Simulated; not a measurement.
Basis-set extrapolation for C5H12O (`CCCC(C)O`) (PBE0-D4/def2-TZVP geometry, frozen core). Multiplicity 1, RHF reference.

```tsv
	def2-TZVPP	def2-QZVPP
HF	-271.297869	-271.310873
MP2 correlation	-1.124283	-1.198917
CCSD(T) correlation	-1.228494	not run
```

Energies in hartree. Use E(X) = E(∞) + A·exp(−7.88·√X) for Hartree–Fock and E(X) = E(∞) + B·X^(−2.97) for correlation, with X = 3 and 4, and add CCSD(T) minus MP2 of the smaller set to the MP2 limit.

Problem. What is the CCSD(T) energy at the basis-set limit?

Solution. HF limit: -271.310873 + (-0.013004) × 0.13774 = -271.31266. MP2 limit: -1.198917 + (-0.074634) × 0.74074 = -1.25420. Higher-order term: -1.228494 − (-1.124283) = -0.10421. Total: -272.67107 hartree, 90.8 kcal/mol below CCSD(T)/def2-TZVPP.

Wall time of a run on this molecule: PBE0-D4/def2-TZVP relaxation, 11 s. It ran on one NVIDIA H100 GPU, with 2 threads of AMD EPYC 7R13. Shared host and GPU; development build.
